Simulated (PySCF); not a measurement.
**Mayer bond orders and bond lengths**

Species: C3H4F2S.
Atom-mapped SMILES: `[CH3:1][S:2]/[C:3]([F:4])=[CH:5]/[F:6]` (hydrogens: H7, H8, H9 on C1; H10 on C5)

Geometry (GFN2-xTB, Å), atoms numbered from 1 in this order:
```
atom  x, y, z in Å
C1    -1.9073    0.0137   -0.0548
S2    -0.4444    1.0070   -0.4834
C3     0.8327   -0.0943    0.0273
F4     0.4261   -1.2950    0.4573
C5     2.1181    0.2430   -0.0201
F6     3.0995   -0.5936    0.3482
H7    -2.7669    0.6157   -0.3302
H8    -1.9125   -0.1848    1.0126
H9    -1.8987   -0.9125   -0.6213
H10    2.4622    1.2055   -0.3582
```

Bond orders from the PBE0/pcSseg-1 density (PySCF). Isolated species at its GFN2-xTB geometry (one conformer only).

Q: How far do the computed orders between heavy atoms stray from the drawn ones?

A: The largest departure is 0.255, at C3–C5 (drawn double, 1.745).

Q: Give the Mayer order of every bond, beside its length.

A: 
```
  bond  drawn as  length (Å)  Mayer order
 C1–S2    single       1.820        0.993
 S2–C3    single       1.762        0.991
 C3–F4    single       1.339        0.951
 C3–C5    double       1.330        1.745
 C5–F6    single       1.341        0.960
 C1–H7    single       1.085        0.952
 C1–H8    single       1.086        0.947
 C1–H9    single       1.086        0.947
C5–H10    single       1.077        0.972
```

Q: Sum the orders of all bonds at each heavy atom with more than one neighbour and set the sums beside the valence in the SMILES.

A: C1 3.839 (drawn 4), S2 1.984 (drawn 2), C3 3.687 (drawn 4), C5 3.677 (drawn 4). Orders between atoms that aren't bonded are not in these sums.

Mayer orders depend on the basis set.

These values come from a run that also computed NMR shieldings. Hardware: an x86-64 server with one thread, on a shared host. Cost: 18 s.
